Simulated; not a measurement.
Debugging vertical spin-state energies of OS (charge +1) (the Python package of the program (0.2.0)).

`spin.py`:
```python
"""Vertical spin-state energies of OS(+)."""

import dft as az
from ase import Atoms

atoms = Atoms(["S", "O"], positions=[
    (0.0, 0.0, 0.0),
    (0.0, 0.0, 1.685),
])
mol = az.Crystal.molecule_from_ase(atoms)

calculation = mol.calculation().basis("def2-TZVP").functional("CAM-B3LYP").charge(1)
found = {}
for unpaired in [1, 3]:
    rep = calculation.spin("collinear", total=unpaired).run(threads=1).report
    s = unpaired / 2
    found[unpaired] = rep["free_energy_ev"]
    print(f"2S+1 = {unpaired + 1}: E = {found[unpaired]:.5f} eV, <S^2> = {abs(rep['mean_field']['state']['spin_squared']):.3f} (pure state {s * (s + 1):.2f})")
lowest = min(found, key=found.get)
for unpaired, e in found.items():
    print(f"multiplicity {unpaired + 1}: {96.485332 * (e - found[lowest]):.1f} kJ/mol above the lowest")
```

`python spin.py` gives:
```text
Traceback (most recent call last):
  File "spin.py", line 12, in <module>
    calculation = mol.calculation().basis("def2-TZVP").functional("CAM-B3LYP").charge(1)
                  ~~~~~~~~~~~~~~~~~~~~~~~^^^^^^^^^^^^^
  ...
dft.errors.InputError: .basis: cutoff (an energy: a number in eV, or e.g. 30 * az.Ry) is a number, got 'def2-TZVP'
```
(Library frames cut from the traceback.)

What is wrong, and how is it mended?

The fault: the basis name must go under gaussian=. The correction:

```diff
--- before
+++ after
@@ -11,3 +11,3 @@
 
-calculation = mol.calculation().basis("def2-TZVP").functional("CAM-B3LYP").charge(1)
+calculation = mol.calculation().basis(gaussian="def2-TZVP").functional("CAM-B3LYP").charge(1)
 found = {}
```

With that change:

```console
$ python spin.py
2S+1 = 2: E = -12869.65018 eV, <S^2> = 1.154 (pure state 0.75)
2S+1 = 4: E = -12868.40675 eV, <S^2> = 3.762 (pure state 3.75)
multiplicity 2: 0.0 kJ/mol above the lowest
multiplicity 4: 120.0 kJ/mol above the lowest
```

Reading the output:
- Total energies depend on the basis set; only differences at equal settings carry meaning.
- The geometry is a force-field or estimated start, not a minimum of this method, and the basis set is short of its limit. All parts are taken at fixed geometry, without zero-point energy.
- The expectation value of S² is noticeably off S(S+1) in at least one run, so that state is spin-contaminated.
- Finished in 13 s on 1 thread of Intel(R) Xeon(R) Platinum 8259CL CPU @ 2.50GHz (Skylake/Cascade Lake), on a shared host, peak memory 0.21 GiB.
